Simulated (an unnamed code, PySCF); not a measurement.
Stretching the S1–H2 bond and 1 like it together in H2S (SMILES S) (multiplicity 1 held, fragments rigid). Energies count from the point at 1.343 Å.
Geometry at that point (charge 0, multiplicity 1):
```xyz
3

S     -0.0004     0.1031     0.0000
H     -0.9673    -0.8283     0.0000
H      0.9732    -0.8214     0.0000
```

R- and RO- levels are restricted; in cc, def2 and unpolarised 6-31G sets they are followed outwards from rest. Left out are points that failed, MP2 points that dive below the minimum, coupled-cluster points behind a jump of the amplitudes or a sharp parting from full CI or MRCI, small-basis points behind a change of solution, and semi-empirical points at long bonds. Of the coupled-cluster curves, these end over 12 kcal/mol above U-CCSD(T), on another limit or by the restricted method's failure: R-CCSDT(Q)/cc-pV(T+d)Z.

Frozen-core correlation. Rows in 6-31G* carry no dispersion term and start afresh at each structure (6-31G* with six Cartesian d functions). MP2/6-31G* freezes PySCF's default core.

The values were computed with the unnamed code; PySCF for 6-31G* rows. Values without a source in brackets are computed.

Energies in kcal/mol.

```csv
R (Å),R-HF/6-31G*,R-B3LYP/cc-pV(T+d)Z,R-MP2/6-31G*,R-MP2/cc-pV(T+d)Z,R-SCS-MP2/cc-pV(T+d)Z,R-CCSDT(Q)/cc-pV(T+d)Z
1.074,72.4,71.1,76.2,69.4,69.7,70.7
1.208,12.1,13.6,14.3,12.3,?,13.1
1.343,0.0,0.0,0.0,0.0,0.0,0.0
1.477,12.2,8.7,9.6,10.5,10.2,9.3
1.611,35.6,28.2,30.1,31.9,31.3,29.0
1.813,78.0,64.5,67.2,71.2,69.8,64.7
2.014,120.7,101.2,103.5,110.3,108.0,98.6
2.350,185.0,154.6,153.6,165.0,160.8,140.9
2.685,238.5,195.2,188.3,202.7,196.3,163.4
3.088,288.6,229.3,209.6,227.4,217.8,179.2
3.625,335.7,256.9,207.9,228.4,?,206.7
4.296,left out,274.5,left out,198.5,175.8,240.9
```

Task: Fill in the missing entries.

Result: 
- 3.625, R-SCS-MP2/cc-pV(T+d)Z: 213.4
- 1.208, R-SCS-MP2/cc-pV(T+d)Z: 12.5

Doubts at one or more of the structures used: a restricted determinant that unrestricted orbitals would lower (R-HF/6-31G*, R-B3LYP/cc-pV(T+d)Z, R-MP2/6-31G*, R-MP2/cc-pV(T+d)Z, R-SCS-MP2/cc-pV(T+d)Z, R-CCSDT(Q)/cc-pV(T+d)Z); other coupled-cluster roots lie near (R-CCSDT(Q)/cc-pV(T+d)Z); T1 above 0.05 (R-CCSDT(Q)/cc-pV(T+d)Z).
